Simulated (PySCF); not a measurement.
How strong are the bonds of 2-fluoropropene?

Parent: 2-fluoropropene, `C=C(C)F` (C3H5F). Optimised structure (Å), atoms numbered from 1:
```
C     1.2705   -0.1413    0.6122
C     0.2940    0.3696   -0.1327
C    -1.0778   -0.1596   -0.3428
F     0.5034    1.5054   -0.8126
H     1.1138   -1.0676    1.1640
H     2.2365    0.3612    0.6780
H    -1.8261    0.5716    0.0024
H    -1.2259   -1.1032    0.1965
H    -1.2592   -0.3273   -1.4163
```

These are calculated values, M06-2X/def2-TZVP in PySCF (grid level 3) at geometries from PBE0-D3(BJ)/def2-SVP. Thermal corrections: PBE0-D3(BJ)/def2-SVP frequencies, unscaled, ideal gas at 298.15 K and 1 bar, quasi-RRHO entropy.

```
 bond  r / Å          radicals  BDE(298 K) / kJ/mol  BDFE / kJ/mol  D₀ / kJ/mol  Dₑ / kJ/mol
 C3–H  1.102  [CH2]C(=C)F + H•                  375            342          369          406
C2–C3  1.485     C=[C]F + CH3•                  445            395          437          468
 C1–H  1.089   [CH]=C(C)F + H•                  476            440          469          505
C2–F4  1.340       C=[C]C + F•                  522            478          517          535
```

Homolysis to relaxed radicals in the gas phase; the table need not hold every single bond outside rings.

Weakest of these: C3–H (375 kJ/mol); strongest: C2–F4 (522 kJ/mol).

Known limits: radicals beside a multiple bond are drawn in one resonance form, and their spin spreads.

Run with `OMP_NUM_THREADS=1 python redox_run.py task.json out` on 1 thread of Arm Neoverse V1, a shared host. Structures, frequencies and single points: 7.2 min of wall time.
